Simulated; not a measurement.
**HSCl (triplet): inputs that go wrong at distance Cl1–H2 along a hydrogen transfer = 1.466 Å**

1 input is run for HSCl (triplet) as typed; the log has to tell whether the result can be used and what must change.

Method: the settings change from run to run; program: unnamed code, Gaussian basis.

5 further runs of the same task are left out: 5 that didn't finish.

## Step 1: What is computed

The geometry derives from fragments relaxed apart (PBE0/def2-TZVP) and kept rigid, so it is no stationary point. A hydrogen atom is moved between rigid fragments.

3 atoms, charge 0, spin multiplicity 3.

Atoms are counted from 1 here; the program's logs count them from 0.

Bond lengths: Cl1–H2 1.466 Å, H2–S3 1.521 Å. Angles: Cl1–H2–S3 180.0°.

## Step 2: Input 1

Input file in.yaml:

```yaml
crystal:
  periodic: [false, false, false]
  atoms:
    - {symbol: Cl, position_ang: [0.000000, 0.000000, -1.484333]}
    - {symbol: H, position_ang: [0.000000, 0.000000, -0.018333]}
    - {symbol: S, position_ang: [0.000000, 0.000000, 1.502667]}
basis:
  gaussian: {orbitals: 6-31G}
magnetization: {spin_polarized: false, initial_magnetization: 2}
correlation: {method: caspt2, electrons: outside_noble_gas}
```

On the command line:

```sh
$ dft run in.yaml --threads 1 --pin off --events-out ev --progress --plain --max-ram 2393MiB
```

Output:

```text
Error: YAML parse error: error: line 10 column 23: unknown variant `caspt2`, expected one of mp2, rpa, ccsd, ccsd_t, bccd, bccd_t, ccsdt, ccsdt_q, ccsdt_q_b, ccsdtq, fci, sc_nevpt2, fic_nevpt4_sd, fic_mrcisd_q, fic_mrcisd_q_relaxed
  --> <input>:10:23
   |
 8 |   gaussian: {orbitals: 6-31G}
 9 | magnetization: {spin_polarized: false, initial_magnetization: 2}
10 | correlation: {method: caspt2, electrons: outside_noble_gas}
   |                       ^ unknown variant `caspt2`, expected one of mp2, rpa, ccsd, ccsd_t, bccd, bccd_t, ccsdt, ccsdt_q, ccsdt_q_b, ccsdtq, fci, sc_nevpt2, fic_nevpt4_sd, fic_mrcisd_q, fic_mrcisd_q_relaxed
```

Run time: 0.03 s. Hardware: 1 thread of Arm Neoverse V2, shared host.

What is wrong: The run was refused. The method's name isn't one that the program knows. Cure: name one from the list in the message.

## Step 3: Summary

| input | level | ended | cause | time |
| --- | --- | --- | --- | --- |
| 1 | 'caspt2'/6-31G | refused | the method's name isn't one that the program knows | 0.03 s |

1 refused.
